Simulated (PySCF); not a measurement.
Input file for PySCF: R-B3LYP/6-31G* on Na2, 2S+1 = 1, a spin state set in the input, which need not be the lowest, a point of a bond scan (R = 3.287 Å).

```python
from pyscf import gto, scf, dft, mp
from pyscf.data.elements import chemcore

mol = gto.M(
    atom='''
    Na    0.00000000    0.00000000    0.00000000
    Na    0.00000000    0.00000000    3.28701500
    ''',
    basis='6-31g*',
    cart=True,
    charge=0, spin=0, verbose=3, max_memory=1800)
mf = dft.RKS(mol, xc='b3lyp')
mf.conv_tol = 1e-8
mf.max_cycle = 100
mf.kernel()
if not mf.converged:
    mf = mf.newton().run(mf.mo_coeff, mf.mo_occ)
```

**Question.** Predict the final total energy.

**Answer.** -324.5859 hartree.
